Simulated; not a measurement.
`CCCC(C)CC` + `O=COCO` → `COCOC=O` + `CCCC(C)C`  (substitution at a C–C bond)

Computed with an electronic-structure code on PBE0-D4/def2-TZVP structures; ΔE is electronic, products minus reactants. CCSD(T)/CBS is the MP2 limit (def2-TZVPP, def2-QZVPP) plus CCSD(T) − MP2 in def2-TZVPP, frozen cores. DFT in def2-TZVPP. B3LYP here is the variant with VWN-RPA as its local correlation; programs differ in this. Each species was taken in one conformer, which may not be the lowest.

Problem. Is it downhill or uphill in electronic energy at CCSD(T)/CBS, and by how much? (Estimate.)

Solution. The calculation gave: Uphill: ΔE = +0.57 eV.

Problem. What do these levels give: B3LYP-D4, ωB97M-V, SCS-MP2/def2-TZVPP, CCSD/def2-TZVPP, HF/def2-QZVPP, MP2/CBS(def2)? (An estimate is asked.)

Solution. The program gave: B3LYP-D4 0.48, ωB97M-V 0.54, SCS-MP2/def2-TZVPP 0.53, CCSD/def2-TZVPP 0.54, HF/def2-QZVPP 0.42, MP2/CBS(def2) 0.61 eV.

Largest T1 diagnostic among the species: 0.015.

In def2-TZVPP, CCSD(T) changes the Hartree–Fock value by +0.13 eV (the triples alone add +0.01 eV) and MP2 changes it by +0.17 eV.

Wall-clock times of runs on species here: PBE0-D4/def2-TZVP vibrational analysis (2 runs), 3.2 to 4.2 min each. They ran on 2 to 4 threads of Intel Xeon Platinum 8259CL (where recorded). Some shared hosts; development build.
